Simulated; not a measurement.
Input file:

```yaml
crystal:
  periodic: [false, false, false]
  atoms:
    - {symbol: B, position_ang: [0.000000, 0.000000, 1.185560]}
    - {symbol: C, position_ang: [0.000000, 0.000000, -0.800070]}
    - {symbol: H, position_ang: [0.000000, -1.203857, -1.591210]}
    - {symbol: H, position_ang: [0.000000, 1.203857, -1.591210]}
basis:
  gaussian: {orbitals: 6-31G}
magnetization: {spin_polarized: false, initial_magnetization: 3}
correlation: {method: sc_nevpt2, electrons: outside_noble_gas, active_space: {window: {electrons: 5, orbitals: 5}, places: [1, 2]}}
```

```sh
$ dft run in.yaml --threads 1 --pin off --events-out ev --progress --plain --max-ram 2393MiB
```

(1) What does the program do with this input?

Answers

(1) Refused. The input was made wrong on purpose (two definitions of the active space), so the run isn't a sound calculation of what was asked.
```
Error: invalid value for `correlation.active_space`: name one of window, places and ras
```

The run behind this (4 atoms in its input) lasted 0.03 s of wall time on one thread of Arm Neoverse V1. The host was shared with other jobs. The program was a development build.
